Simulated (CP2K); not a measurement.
**UBLYP-D3(BJ)/DZVP-MOLOPT-SR-GTH (core potential) run of AlNH3 (SMILES [NH2][AlH])**

Aim: the energy change on altering one bond length of AlNH3 at UBLYP-D3(BJ)/DZVP-MOLOPT-SR-GTH (core potential), from 2 runs. 

The calculation is run with CP2K 2026.2.

2 further runs of the same task are left out: 2 set aside as unsound or not needed.

## Step 1: Starting point

AlNH3 has 5 atoms, charge 0, and is taken as a doublet. SMILES: `[NH2][AlH]`. The shape is that of a PBE0-D4/def2-TZVP optimisation. This is one conformer, not always the lowest.

Bond lengths: N1–Al2 1.774 Å, N1–H3 1.007 Å, N1–H4 1.009 Å, Al2–H5 1.604 Å. Angles: N1–Al2–H5 115.7°, Al2–N1–H3 125.4°, Al2–N1–H4 124.3°, H3–N1–H4 110.2°.

## Step 2: The energy at UBLYP-D3(BJ)/DZVP-MOLOPT-SR-GTH (core potential)

Contents of molecule.xyz:

```xyz
5

N     -0.116600    -0.660800     0.175100
Al     0.836600     0.833900     0.120800
H      0.148500    -1.505300     0.655500
H     -1.010300    -0.782800    -0.277400
H      0.191800     2.041400    -0.715400
```

Contents of molecule.inp:

```
&GLOBAL
  PROJECT molecule
  RUN_TYPE ENERGY
  PRINT_LEVEL MEDIUM
&END GLOBAL
&FORCE_EVAL
  METHOD QUICKSTEP
  &DFT
    BASIS_SET_FILE_NAME BASIS_MOLOPT
    POTENTIAL_FILE_NAME GTH_POTENTIALS
    MULTIPLICITY 2
    UNRESTRICTED_KOHN_SHAM T
    ! Quickstep
    &QS
      METHOD GPW
      EPS_DEFAULT 1.0E-10
    &END QS
    &MGRID
      CUTOFF 400
      REL_CUTOFF 50
      NGRIDS 4
    &END MGRID
    ! no periodic images
    &POISSON
      PERIODIC NONE
      POISSON_SOLVER MULTIPOLE
    &END POISSON
    &SCF
      SCF_GUESS ATOMIC
      EPS_SCF 1.0E-05
      MAX_SCF 40
      &OT
        MINIMIZER DIIS
        PRECONDITIONER FULL_ALL
      &END OT
      &OUTER_SCF
        EPS_SCF 1.0E-05
        MAX_SCF 2
      &END OUTER_SCF
    &END SCF
    &XC
      &XC_FUNCTIONAL BLYP
      &END XC_FUNCTIONAL
      &VDW_POTENTIAL
        POTENTIAL_TYPE PAIR_POTENTIAL
        &PAIR_POTENTIAL
          TYPE DFTD3(BJ)
          PARAMETER_FILE_NAME dftd3.dat
          REFERENCE_FUNCTIONAL BLYP
          R_CUTOFF 15
        &END PAIR_POTENTIAL
      &END VDW_POTENTIAL
    &END XC
    &PRINT
      &MOMENTS
        PERIODIC F
        REFERENCE COM
        MAX_MOMENT 1
      &END MOMENTS
      &MO_CUBES
        NLUMO 2
        NHOMO -1
        WRITE_CUBE F
      &END MO_CUBES
      &HIRSHFELD OFF
      &END HIRSHFELD
    &END PRINT
  &END DFT
  ! atoms, cell and kinds
  &SUBSYS
    &CELL
      ABC 8.8 10.5 8.4
      PERIODIC NONE
    &END CELL
    &TOPOLOGY
      COORD_FILE_NAME molecule.xyz
      COORD_FILE_FORMAT XYZ
      &CENTER_COORDINATES
      &END CENTER_COORDINATES
    &END TOPOLOGY
    &KIND N
      BASIS_SET DZVP-MOLOPT-SR-GTH-q5
      POTENTIAL GTH-BLYP-q5
    &END KIND
    &KIND Al
      BASIS_SET DZVP-MOLOPT-SR-GTH-q3
      POTENTIAL GTH-BLYP-q3
    &END KIND
    &KIND H
      BASIS_SET DZVP-MOLOPT-SR-GTH-q1
      POTENTIAL GTH-BLYP-q1
    &END KIND
  &END SUBSYS
&END FORCE_EVAL
```

Command:

```console
OMP_NUM_THREADS=1 cp2k.psmp molecule.inp > molecule.out
```

The program printed:

```text
CP2K| version string:                                       CP2K version 2026.2
 CP2K| Input file name                                              molecule.inp

 GLOBAL| Basis set file name                                        BASIS_MOLOPT
 GLOBAL| Potential file name                                      GTH_POTENTIALS
 GLOBAL| Coordinate file name                                       molecule.xyz
 GLOBAL| Method name                                                        CP2K
 GLOBAL| Project name                                                   molecule
 GLOBAL| Run type                                                         ENERGY
 GLOBAL| FFT library                                                       FFTW3
 GLOBAL| Diagonalization library                                       ScaLAPACK
 GLOBAL| Global print level                                               MEDIUM
 GLOBAL| Total number of message passing processes                             1
 GLOBAL| Number of threads for this process                                    1
 GLOBAL| CPU model name                     Intel(R) Xeon(R) Processor @ 2.70GHz

 CELL| Volume [angstrom^3]:                                           776.160000
 CELL| Vector a [angstrom]:       8.800     0.000     0.000   |a| =     8.800000
 CELL| Vector b [angstrom]:       0.000    10.500     0.000   |b| =    10.500000
 CELL| Vector c [angstrom]:       0.000     0.000     8.400   |c| =     8.400000
 CELL| Angle (b,c), alpha [degree]:                                    90.000000
 CELL| Angle (a,c), beta  [degree]:                                    90.000000
 CELL| Angle (a,b), gamma [degree]:                                    90.000000
 CELL| Numerically orthorhombic:                                             YES
 CELL| Periodicity                                                          NONE

 GENERATE|  Preliminary Number of Bonds generated:                             0
 GENERATE|  Achieved consistency in connectivity generation.

 PW_GRID| Information for grid number                                          1
 PW_GRID| Cutoff [a.u.]                                                     28.9
 PW_GRID| spherical cutoff:                                                   NO
 PW_GRID|   Bounds   1              0      49                Points:          50
 PW_GRID|   Bounds   2              0      49                Points:          50
 PW_GRID|   Bounds   3              0      49                Points:          50
 PW_GRID| Volume element (a.u.^3)  0.4190E-01     Volume (a.u.^3)      5237.7874
 PW_GRID| Grid span                                                    HALFSPACE

 DFT| Spin unrestricted (spin-polarized) Kohn-Sham calculation               UKS
 DFT| Multiplicity                                                             2
 DFT| Number of spin states                                                    2
 DFT| Charge                                                                   0
 DFT| Self-interaction correction (SIC)                                       NO
 DFT| Cutoffs: density                                              1.000000E-10
 DFT|          gradient                                             1.000000E-10
 DFT|          tau                                                  1.000000E-10
 DFT|          cutoff_smoothing_range                               0.000000E+00
 DFT| XC density smoothing                                                  NONE
 DFT| XC derivatives                                                          PW

 FUNCTIONAL| BECKE88:
 FUNCTIONAL| LYP:

 vdW POTENTIAL|                                                   Pair Potential
 vdW POTENTIAL|          DFT-D3 (Version 3.1)
 vdW POTENTIAL|          Potential Form: S. Grimme et al, JCP 132: 154104 (2010)
 vdW POTENTIAL|          BJ Damping: S. Grimme et al, JCC 32: 1456 (2011)
 vdW POTENTIAL|          Cutoff Radius [Bohr]:                             28.35
 vdW POTENTIAL|          s6 Scaling Factor:                               1.0000
 vdW POTENTIAL|          a1 Damping Factor:                               0.4298
 vdW POTENTIAL|          s8 Scaling Factor:                               2.6996
 vdW POTENTIAL|          a2 Damping Factor:                               4.2359
 vdW POTENTIAL|          Cutoff for CN calculation:                   0.1000E-05

 QS| Method:                                                                 GPW
 QS| Density plane wave grid type                        NON-SPHERICAL FULLSPACE
 QS| Number of grid levels:                                                    4
 QS| Density cutoff [a.u.]:                                                200.0
 QS| Multi grid cutoff [a.u.]: 1) grid level                               200.0
 QS|                           2) grid level                                66.7
 QS|                           3) grid level                                22.2
 QS|                           4) grid level                                 7.4
 QS| Grid level progression factor:                                          3.0
 QS| Relative density cutoff [a.u.]:                                        25.0
 QS| Interaction thresholds: eps_pgf_orb:                                1.0E-05
 QS|                         eps_filter_matrix:                          0.0E+00
 QS|                         eps_core_charge:                            1.0E-12
 QS|                         eps_rho_gspace:                             1.0E-10
 QS|                         eps_rho_rspace:                             1.0E-10
 QS|                         eps_gvg_rspace:                             1.0E-05
[... 167 lines left out ...]
  Step     Update method      Time    Convergence         Total energy    Change
[... 1 line left out ...]
  Decoupling Energy:                                               0.0003016962
[... 1 line left out ...]
  Decoupling Energy:                                               0.0004834955
[... 1 line left out ...]
  Decoupling Energy:                                               0.0002654213
[... 1 line left out ...]
  Decoupling Energy:                                               0.0002675709
[... 1 line left out ...]
  Decoupling Energy:                                               0.0001934605
[... 1 line left out ...]
  Decoupling Energy:                                               0.0002232679
[... 1 line left out ...]
  Decoupling Energy:                                               0.0002161831
[... 1 line left out ...]
  Decoupling Energy:                                               0.0002146153
[... 1 line left out ...]
  Decoupling Energy:                                               0.0002145164
[... 1 line left out ...]
  Decoupling Energy:                                               0.0002145817
    10 OT DIIS     0.15E+00    2.9     0.00011004       -13.7113096575 -5.23E-06
  Decoupling Energy:                                               0.0002147311
    11 OT DIIS     0.15E+00    2.9     0.00004905       -13.7113110338 -1.38E-06
  Decoupling Energy:                                               0.0002147321
    12 OT DIIS     0.15E+00    2.8     0.00002112       -13.7113113192 -2.85E-07
  Decoupling Energy:                                               0.0002147196
    13 OT DIIS     0.15E+00    2.7     0.00001225       -13.7113113640 -4.48E-08
  Decoupling Energy:                                               0.0002147120
    14 OT DIIS     0.15E+00    2.9     0.00000442       -13.7113113836 -1.96E-08

  *** SCF run converged in    14 steps ***

  Electronic density on regular grids:        -11.0000000000        0.0000000000
  Core density on regular grids:               10.9999999988       -0.0000000012
  Total charge density on r-space grids:       -0.0000000012
  Total charge density g-space grids:          -0.0000000012

  Overlap energy of the core charge distribution:               0.00000020255570
  Self energy of the core charge distribution:                -34.80472209864786
  Core Hamiltonian energy:                                     10.08818774619489
  Hartree energy:                                              15.33845206558380
  Exchange-correlation energy:                                 -4.32815957528426
  Dispersion energy:                                           -0.00506972398115

  Total energy:                                               -13.71131138357889

  outer SCF iter =    1 RMS gradient =   0.44E-05 energy =        -13.7113113836
  outer SCF loop converged in   1 iterations or   14 steps

  Integrated spin density:                                          1.0000000000
  Integrated absolute spin density:                                 1.0417442289
  Ideal and single determinant S**2 :                    0.750000       0.752781

 !-----------------------------------------------------------------------------!
                     Mulliken Population Analysis

 #  Atom  Element  Kind  Atomic population (alpha,beta) Net charge  Spin moment
       1     N        1         2.673434     2.678520    -0.351954    -0.005086
       2     Al       2         1.885660     1.004513     0.109828     0.881147
       3     H        3         0.452244     0.454618     0.093138    -0.002374
       4     H        3         0.457404     0.445657     0.096939     0.011747
       5     H        3         0.531259     0.416692     0.052049     0.114566
 # Total charge and spin        6.000000     5.000000    -0.000000     1.000000

 !-----------------------------------------------------------------------------!

 ELECTRIC/MAGNETIC MOMENTS
  Reference Point [Bohr]              9.34899494      9.97250820      8.22410072
  Charges
    Electronic=    -11.00000000    Core=    11.00000000    Total=    -0.00000000
  Dipoles are based on the traditional operator.
  Dipole moment [Debye]
    X= -0.2182920E+00 Y= -0.7960760E+00 Z=  0.1984889E+00  Total=      0.8489913

  Eigenvalues of the occupied subspace spin            1
 ---------------------------------------------
      -0.73869890     -0.41886592     -0.37682654     -0.28485070
      -0.21538059     -0.15396190
 Fermi Energy [eV] :   -4.189516

  Eigenvalues of the occupied subspace spin            2
 ---------------------------------------------
      -0.73749399     -0.41739260     -0.36864181     -0.27260121
      -0.21475188
 Fermi Energy [eV] :   -5.843696

  Using OT eigensolver for additional unoccupied orbitals spin            1
  Lowest Eigenvalues of the unoccupied subspace spin            1
 -----------------------------------------------------
 OT| Eigensolver reached convergence in 143 iterations
      -0.04675509      0.02020327

  Using OT eigensolver for additional unoccupied orbitals spin            2
  Lowest Eigenvalues of the unoccupied subspace spin            2
 -----------------------------------------------------
 OT| Eigensolver reached convergence in 151 iterations
      -0.08299879     -0.02565287

 HOMO - LUMO gap [eV] :    2.917246
 HOMO - LUMO gap [eV] :    3.585184

 ENERGY| Total FORCE_EVAL ( QS ) energy [hartree]            -13.711311383578890

 MEMORY| Estimated peak process memory [MiB]                                 917

 -------------------------------------------------------------------------------
 ----                             MULTIGRID INFO                            ----
 -------------------------------------------------------------------------------
 count for grid        1:           6341          cutoff [a.u.]          200.00
 count for grid        2:           4441          cutoff [a.u.]           66.67
 count for grid        3:           3404          cutoff [a.u.]           22.22
 count for grid        4:            775          cutoff [a.u.]            7.41
 total gridlevel count  :          14961

 -------------------------------------------------------------------------------
 -                                                                             -
 -                                T I M I N G                                  -
 -                                                                             -
 -------------------------------------------------------------------------------
 SUBROUTINE                       CALLS  ASD         SELF TIME        TOTAL TIME
                                MAXIMUM       AVERAGE  MAXIMUM  AVERAGE  MAXIMUM
 CP2K                                 1  1.0    0.025    0.025   45.223   45.223
 qs_energies                          1  2.0    0.000    0.000   44.710   44.710
 scf_env_do_scf                       1  3.0    0.000    0.000   42.588   42.588
 scf_env_do_scf_inner_loop           14  4.0    0.002    0.002   39.986   39.986
 qs_ks_update_qs_env                 15  5.0    0.000    0.000   35.784   35.784
 rebuild_ks_matrix                   14  6.0    0.000    0.000   35.782   35.782
 qs_ks_build_kohn_sham_matrix        14  7.0    0.005    0.005   35.782   35.782
 qs_vxc_create                       14  8.0    0.001    0.001   28.335   28.335
 xc_vxc_pw_create                    14  9.0    0.826    0.826   28.334   28.334
 fft_wrap_pw1pw2                    473 10.3    0.017    0.017   26.085   26.085
 fft_wrap_pw1pw2_200                299 11.8    0.720    0.720   25.259   25.259
 xc_pw_derive                       168 11.0    0.006    0.006   17.845   17.845
 xc_rho_set_and_dset_create          14 10.0    1.632    1.632   14.414   14.414
 xc_pw_divergence                    28 10.0    0.006    0.006   12.372   12.372
 fft3d_s                            474 12.3   10.296   10.296   10.312   10.312
 -------------------------------------------------------------------------------

 -------------------------------------------------------------------------------
```

Run time: 47 s. Hardware: 1 thread of Intel Xeon at 2.70GHz, shared host; peak memory 0.89 GiB.

(Part 1 of 2 ends here.)
